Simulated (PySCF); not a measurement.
All values below come from PBE0-D4/def2-TZVP // PBE0-D4/def2-SVP (PySCF). Isolated molecules, 0 K electronic values unless said otherwise. Delta-SCF ions had no search for a lower state. Excitations are Tamm–Dancoff values on a coarser integration grid. The basis has no diffuse functions, so Rydberg states are missing or too high.

Reference species (SMILES): `c1ccncc1` (neutral, multiplicity 1).

T1 excitation (TDA): 4.14 eV
HOMO–LUMO gap: 6.57 eV
S1 excitation (TDA): 4.90 eV
vertical ionisation energy (Delta-SCF): 9.48 eV

After one change: the T1 excitation (TDA) rises by 2.65 eV; the HOMO–LUMO gap rises by 2.41 eV; the S1 excitation (TDA) increases by 2.31 eV; the vertical ionisation energy (Delta-SCF) increases by 1.30 eV.

Problem. What was changed between the two runs? The new species is one of these.
A) `CN(C)C`
B) `COC`
C) `CO`
D) `CC#N`

Solution. C, `CO`
